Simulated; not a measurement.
Input (PBE0/6-31G*):

Input:
```yaml
crystal:
  periodic: [false, false, false]
  atoms:
    - {symbol: C, position_ang: [-0.09071946, 0.00000000, 0.00000000]}
    - {symbol: H, position_ang: [0.27215839, 0.00000000, -1.03552753]}
    - {symbol: H, position_ang: [0.27215839, 0.00000000, 1.03552753]}
basis:
  gaussian:
    orbitals: 6-31G*
hamiltonian:
  xc: {name: PBE0}
total_charge: 1
magnetization: {spin_polarized: true, initial_magnetization: 1}
```

End of the output:

```
WARN dft: RAYON_NUM_THREADS=1 ignored (pool sized by the plan → 1); use --threads N
Functional definition: PBE0
integrals: 0.00 GiB planned
206 factors; integrals over basis functions are off by at most 7.9e-4 eV
mean field: 0.05 GiB planned
mean field evaluation 1: about -1052.6690 eV, gradient 1.3e1 eV
mean field evaluation 2: about -1053.2700 eV, gradient 6.9e0 eV
mean field evaluation 4: about -1053.5193 eV, gradient 7.5e-2 eV
mean field evaluation 8: about -1053.5153 eV, gradient 4.7e-4 eV
mean field evaluation 16: about -1053.5153 eV, gradient 7.7e-6 eV
mean field -1053.51531690 eV, -38.7159737976 hartree, gradient 7.7e-6 eV, S^2 0.752088; 1 other end points of the search recorded, 0 dependent functions left out
reference -1053.51532745 eV, -38.7159741855 hartree; 4, 3 occupied and 15, 16 virtual orbitals, 206 factors
Total energy: -1053.51532745 eV, -38.7159741855 hartree
```
